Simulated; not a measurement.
## How the smallest direct gap on the k points sampled of rutile SnO₂ moves with the method

No measured value is used here.

```
level (code)                     value (eV)
-----------------------------  ------------
LDA+SOC                       1.12
PBE+SOC                       1.26
RPBE                          1.35
r²SCAN+SOC                    1.94
B3LYP (VWN-RPA form)          3.26
HSE06+SOC                     3.02
r²SCAN0                       4.21
G0W0@HSE06             4.00 ± 0.01
G0W0@PBE              2.99 ± 0.006
```

Computed values are for a static lattice. Levels without +SOC have no spin–orbit coupling; where heavier elements are present it shifts gaps, mostly down, and can invert bands.  A ± on a computed value is a rough bar: the spread of its extrapolation, a floor set from checks against published values, or a statistical error. G0W0@HSE06, G0W0@PBE: filled d or f shells below the valence bands can shift G0W0 gaps through exchange with them, which wasn't tested here. G0W0@HSE06: GW on a hybrid start was not checked against another program. Values are at the measured cell (atoms relaxed with PBEsol). Cutoffs and k meshes differ between the levels. The program's density-functional and Hartree–Fock values are scalar-relativistic unless marked +SOC, with PAW data made under PBE.

The program is a first-principles code.
